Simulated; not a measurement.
Input file for the program: R-PBE0/def2-TZVPPD on H2O (SMILES O) with ghost functions. Files ending in .json are basis or fitting sets from the Basis Set Exchange.

Input:
```yaml
crystal:
  periodic: [false, false, false]
  atoms:
    - {symbol: O, position_ang: [-0.18190976, 0.39201289, 0.47091361]}
    - {symbol: H, position_ang: [0.73983500, 0.47377152, 0.20090645]}
    - {symbol: H, position_ang: [-0.50177974, 1.29184150, 0.60203524]}
basis:
  gaussian:
    orbitals: def2-TZVPPD.json
    ghost_atoms:
      - {symbol: Br, position_ang: [-0.45063422, -1.38061153, 3.26175380]}
      - {symbol: H, position_ang: [-0.36533442, -0.64374565, 2.01825976]}
hamiltonian:
  xc: {name: PBE0}
scf: {lower_state_search: off}
```

The log:

```
WARN dft: RAYON_NUM_THREADS=1 ignored (pool sized by the plan → 1); use --threads N
Functional definition: PBE0
these checks for a lower state are left out or cut short: stability, starts, cluster_reference, orbital_swaps, neighbouring_geometries, increment
integrals: 0.05 GiB planned
768 factors; their error is unknown
mean field: 0.43 GiB planned
mean field evaluation 1: about -2074.4739 eV, gradient 5.0e1 eV
mean field evaluation 2: about -2067.1787 eV, gradient 8.1e1 eV
mean field evaluation 4: about -2078.4891 eV, gradient 2.7e-1 eV
mean field evaluation 8: about -2078.4942 eV, gradient 2.1e-3 eV
mean field -2078.49416344 eV, -76.3832516525 hartree, gradient 5.5e-6 eV, S^2 0.000000; 0 other end points of the search recorded, 0 dependent functions left out
reference -2078.49419206 eV, -76.3832527043 hartree; 5, 5 occupied and 143, 143 virtual orbitals, 768 factors
Total energy: -2078.49419206 eV, -76.3832527043 hartree
Checks for a lower state left out: stability, starts, cluster_reference, orbital_swaps, neighbouring_geometries, increment
```

The run converged.

Cost: around 1.5 core-seconds (rough).
